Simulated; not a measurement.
Debugging a single point in a Gaussian basis of C4H4F2, SMILES C=CC=C(F)F (unnamed code through its Python package).

The script reads `c4h4f2.xyz`:
```text
10

C     0.32510   -1.80230    0.56370
C    -0.01530   -0.45410    0.58860
C    -0.02920    0.39490   -0.59520
C    -0.20710    1.71020   -0.56830
F    -0.23650    2.39470   -1.73390
F    -0.61010    2.33880    0.58540
H     0.56900   -2.26610   -0.36440
H     0.29040   -2.33500    1.45360
H    -0.26750    0.02510    1.58440
H     0.26420   -0.05730   -1.51100
```

`energy_c4h4f2.py`
```python
"""Single point of C4H4F2 in a Gaussian basis."""

import json
import sys
import warnings

import dft as az

BASIS_SET = "def2-SVP"
LEVEL = "MP2"

warnings.simplefilter("ignore", az.DeckWarning)

system = az.Crystal.molecule_from_extxyz("c4h4f2.xyz")

job = system.calculation()
job = job.basis(gaussian=BASIS_SET)
job = job.correlation(LEVEL)
try:
    report = job.run(threads=1, pin="off").report()
except az.DftError as error:
    sys.exit(f"{type(error).__name__}: {error}")

print("reference energy %16.6f eV" % report["reference_energy_ev"])
print("total energy     %16.6f eV" % report["free_energy_ev"])
print("occupied orbitals outside the frozen core (up, down):", report["n_occupied"], " frozen:", report["n_frozen"], " virtual:", report["n_virtual"])

print("correlation energy", round(report["free_energy_ev"] - report["reference_energy_ev"], 5), "eV")
cluster = report["correlation"].get("coupled_cluster")
if cluster:
    print("cycles", cluster["cycles"], " T1 diagnostic", round(cluster["t1_diagnostic"], 4), " largest double", round(cluster["largest_double"], 4))

field = report["mean_field"]
print("<S^2> =", round(abs(field["state"]["spin_squared"]), 4), " all-electron relativity setting:", field["relativity"])
print("passes:", field["passes"])
if "symmetry" in field:
    print("occupied orbitals by irrep:", field["symmetry"]["occupied"])
with open("c4h4f2.json", "w") as handle:
    json.dump({k: report[k] for k in ("free_energy_ev", "reference_energy_ev", "n_occupied", "n_virtual")}, handle, indent=1)
```

`python energy_c4h4f2.py` gives:
```text
Traceback (most recent call last):
  File "energy_c4h4f2.py", line 20, in <module>
    report = job.run(threads=1, pin="off").report()
TypeError: 'dict' object is not callable
```

Find the fault and give the corrected script.

The fault: report is a dict, not a method. The correction:

```diff
--- before
+++ after
@@ -19,3 +19,3 @@
 try:
-    report = job.run(threads=1, pin="off").report()
+    report = job.run(threads=1, pin="off").report
 except az.DftError as error:
```

With that change:

Running `python energy_c4h4f2.py` prints:
```text
reference energy     -9587.331548 eV
total energy         -9611.684265 eV
occupied orbitals outside the frozen core (up, down): [17, 17]  frozen: 6  virtual: [81, 81]
correlation energy -24.35272 eV
<S^2> = 0.0  all-electron relativity setting: none
passes: {'evaluations': 12, 'products': 30}
occupied orbitals by irrep: [{'A': 23}, {'A': 23}]
```

It writes `c4h4f2.json`:
```json
{
 "free_energy_ev": -9611.684264830033,
 "reference_energy_ev": -9587.331547500797,
 "n_occupied": [
  17,
  17
 ],
 "n_virtual": [
  81,
  81
 ]
}
```

Total energies depend on the basis set; only differences at equal settings carry meaning. The geometry is a force-field or estimated start, not a minimum of this method, and the basis set is short of its limit. Inner cores stay frozen, so this is valence correlation. S² is that of the Hartree-Fock reference. The whole script took 2.1 s on 1 thread of Arm Neoverse V2, with other jobs on the host, peak memory 0.25 GiB.

(Lines on the test bed's own set-up are left out of the output.)
